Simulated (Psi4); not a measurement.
**HSClO2 (SMILES O=[SH](=O)Cl): TPSS/6-311+G(d,p)**

Aim: the vertical singlet–triplet gap of HSClO2 at TPSS/6-311+G**, from 2 runs. 

The results are computed with Psi4 1.11.

1 further run of the same task is left out (set aside as unsound or not needed).

### Step 1. The molecule

The species is HSClO2 (5 atoms), meant as a singlet with charge 0. SMILES: `O=[SH](=O)Cl`. Geometry: relaxed at GFN2-xTB.

Bond lengths: O1–S2 1.420 Å, S2–O3 1.420 Å, S2–Cl4 2.041 Å, S2–H5 1.399 Å. Angles: O1–S2–O3 121.1°, O1–S2–Cl4 109.2°, O3–S2–Cl4 109.1°, O1–S2–H5 107.8°, O3–S2–H5 107.8°, Cl4–S2–H5 99.9°.

### Step 2. The energy at TPSS/6-311+G(d,p)

Input file job.inp:

```
memory 1600 MB

molecule m {
  0 1
  O      0.148470    -1.060370     1.066830
  S      0.154100    -0.104110     0.017010
  O      0.880580    -0.334830    -1.181260
  Cl    -1.770220     0.385150    -0.453590
  H      0.587070     1.114160     0.551020
  units angstrom
  symmetry c1
  no_reorient
  no_com
}

set {
  basis 6-311+G**
  reference rks
  puream true
  e_convergence 1e-09
  d_convergence 1e-08
  scf_type pk
  dft_radial_points 99
  dft_spherical_points 590
}

energy_value, wavefunction = energy("tpss", return_wfn=True)
```

Run with:

```
$ psi4 -i job.inp -o job.out -n 1
```

job.out, cut to the lines that bear on the results:

```text
[...]
  Running in c1 symmetry.
[...]
  Nuclear repulsion =  243.413549884226541
[...]
  Multiplicity = 1
[...]
  Nalpha       = 25
  Nbeta        = 25
[...]
    Number of basis functions: 110
[...]
   @RKS iter   1: -1009.11526102995867    7.41144e-01   9.55807e-03 ADIIS/DIIS
[...]
   @RKS iter  13: -1009.48806963838433   -2.27374e-12   3.80127e-09 DIIS
[...]
    Orbital Energies [Eh]
    ---------------------
    Doubly Occupied:
       1A   -101.057759     2A    -88.599295     3A    -18.929494
       4A    -18.929377     5A     -9.294570     6A     -7.969779
       7A     -7.077275     8A     -7.065778     9A     -7.065201
      10A     -5.949648    11A     -5.947928    12A     -5.946421
      13A     -1.113355    14A     -1.009581    15A     -0.835210
      16A     -0.654798    17A     -0.535141    18A     -0.491326
      19A     -0.459217    20A     -0.360146    21A     -0.360019
      22A     -0.334951    23A     -0.333937    24A     -0.328727
      25A     -0.303208
[...]
  @RKS Final Energy: -1009.48806963838433
   => Energetics <=
    Nuclear Repulsion Energy =            243.4135498842265406
    One-Electron Energy =               -1875.0799020856691186
    Two-Electron Energy =                 693.8434203083523926
    DFT Exchange-Correlation Energy =     -71.6651377452941745
    Empirical Dispersion Energy =           0.0000000000000000
    VV10 Nonlocal Energy =                  0.0000000000000000
    Total Energy =                      -1009.4880696383843315
[...]
 Multipole Moments:
 ------------------------------------------------------------------------------------
     Multipole            Electronic (a.u.)      Nuclear  (a.u.)        Total (a.u.)
 ------------------------------------------------------------------------------------
 L = 1.  Multiply by 2.5417464519 to convert [e a0] to [Debye]
 Dipole X            :         35.4829319          -35.5432351           -0.0603032
 Dipole Y            :         10.6993293           -9.7616638            0.9376655
 Dipole Z            :         15.0299084          -14.7460810            0.2838274
 Magnitude           :                                                    0.9815351
[...]
```

Run time: 21 s. Hardware: 1 thread of AMD EPYC 9R45 (Zen 5), shared host; peak memory 0.53 GiB.

### Step 3. The triplet: energy and forces at UTPSS/6-311+G(d,p)

Input file clho2s.json:

```json
{
 "schema_name": "qcschema_input",
 "schema_version": 1,
 "molecule": {
  "schema_name": "qcschema_molecule",
  "schema_version": 2,
  "symbols": ["O", "S", "O", "Cl", "H"],
  "geometry": [0.28056764, -2.00380889, 2.01601652, 0.2912068, -0.19673939, 0.03214424, 1.66405503, -0.632737, -2.23225788, -3.34523098, 0.72782802, -0.85716087, 1.10940152, 2.10545726, 1.04127689],
  "molecular_charge": 0,
  "molecular_multiplicity": 3,
  "fix_symmetry": "c1"
 },
 "driver": "gradient",
 "model": {
  "method": "tpss",
  "basis": "6-311+G**"
 },
 "keywords": {
  "reference": "uks",
  "puream": true,
  "e_convergence": 1e-09,
  "d_convergence": 1e-08,
  "scf_type": "pk",
  "dft_radial_points": 99,
  "dft_spherical_points": 590,
  "maxiter": 200
 }
}
```

Run with:

```
$ psi4 --qcschema clho2s.json -n 1 --memory 1600MB
```

stdout, cut to the lines that bear on the results:

```text
[...]
  Running in c1 symmetry.
[...]
  Nuclear repulsion =  243.413550064787501
[...]
  Multiplicity = 3
[...]
  Nalpha       = 26
  Nbeta        = 24
[...]
    Number of basis functions: 110
[...]
   @UKS iter   1: -1008.86219086891560    9.94215e-01   9.90488e-03 ADIIS/DIIS
[...]
   @UKS iter  16: -1009.30816059110316   -1.13687e-13   4.79072e-09 DIIS
[...]
   @S^2 Observed:                2.004933756E+00
[...]
  @UKS Final Energy: -1009.30816059110316
   => Energetics <=
    Nuclear Repulsion Energy =            243.4135500647875006
    One-Electron Energy =               -1875.1034586258856507
    Two-Electron Energy =                 694.0721601369350537
    DFT Exchange-Correlation Energy =     -71.6904121669401349
    Empirical Dispersion Energy =           0.0000000000000000
    VV10 Nonlocal Energy =                  0.0000000000000000
    Total Energy =                      -1009.3081605911031602
[...]
 Multipole Moments:
 ------------------------------------------------------------------------------------
     Multipole            Electronic (a.u.)      Nuclear  (a.u.)        Total (a.u.)
 ------------------------------------------------------------------------------------
 L = 1.  Multiply by 2.5417464519 to convert [e a0] to [Debye]
 Dipole X            :         -2.2286327            2.2030738           -0.0255589
 Dipole Y            :         -0.0993262            0.6888796            0.5895533
 Dipole Z            :         -0.7594364            0.9413303            0.1818939
 Magnitude           :                                                    0.6175045
[...]
  -Total Gradient:
     Atom            X                  Y                   Z
    ------   -----------------  -----------------  -----------------
       1       -0.013609326906     0.082118644555    -0.079493319171
       2       -0.038437901640    -0.080145992873    -0.038573454658
       3       -0.068168373733     0.027906245620     0.088358238061
       4        0.136177311522    -0.029338801775     0.035072230735
       5       -0.015893636505    -0.000530494179    -0.005340431698
[...]
```

The result, in JSON:

```text
{
 "driver": "gradient",
 "model": {
  "method": "tpss",
  "basis": "6-311+G**"
 },
 "success": true,
 "return_result": [-0.013609326906001203, 0.08211864455494722, -0.079493319171068, -0.03843790164005345, -0.08014599287291366, -0.03857345465790084, -0.0681683737334628, 0.027906245619596926, 0.08835823806050902, 0.13617731152180854, -0.02933880177500639, 0.035072230734507326, -0.015893636504966623, -0.0005304941791340057, -0.005340431697714233],
 "properties": {
  "calcinfo_nbasis": 110,
  "calcinfo_nmo": 110,
  "calcinfo_nalpha": 26,
  "calcinfo_nbeta": 24,
  "calcinfo_natom": 5,
  "nuclear_repulsion_energy": 243.4135500647875,
  "return_energy": -1009.3081605911032,
  "return_gradient": [-0.013609326906001203, 0.08211864455494722, -0.079493319171068, -0.03843790164005345, -0.08014599287291366, -0.03857345465790084, -0.0681683737334628, 0.027906245619596926, 0.08835823806050902, 0.13617731152180854, -0.02933880177500639, 0.035072230734507326, -0.015893636504966623, -0.0005304941791340057, -0.005340431697714233],
  "scf_one_electron_energy": -1875.1034586258857,
  "scf_two_electron_energy": 694.072160136935,
  "scf_xc_energy": -71.69041216694013,
  "scf_dipole_moment": [-0.025558895013974237, 0.5895533456290144, 0.18189386604311863],
  "scf_total_energy": -1009.3081605911032,
  "scf_total_gradient": [-0.013609326906001203, 0.08211864455494722, -0.079493319171068, -0.03843790164005345, -0.08014599287291366, -0.03857345465790084, -0.0681683737334628, 0.027906245619596926, 0.08835823806050902, 0.13617731152180854, -0.02933880177500639, 0.035072230734507326, -0.015893636504966623, -0.0005304941791340057, -0.005340431697714233],
  "scf_iterations": 16
 }
}
```

Wall time 46 s (1 thread of AMD EPYC 9R45 (Zen 5), shared host); peak memory 0.54 GiB.

### Step 4. Results

At TPSS/6-311+G**:

```
                                        quantity           value
                           singlet: total energy  -1009.48807 Eh
                          singlet: dipole moment          2.49 D
                            singlet: HOMO energy        -8.25 eV
                            singlet: LUMO energy        -3.13 eV
                          singlet: HOMO–LUMO gap         5.12 eV
                           triplet: total energy  -1009.30816 Eh
                          triplet: dipole moment          1.57 D
     triplet: HOMO energy (highest over α and β)        -3.44 eV
                                   triplet: ⟨S²⟩           2.005
               triplet: largest force on an atom      7.387 eV/Å
vertical energy of the triplet above the singlet        4.896 eV
```

In words: At this shape the triplet lies 4.90 eV (472 kJ/mol) above the singlet.
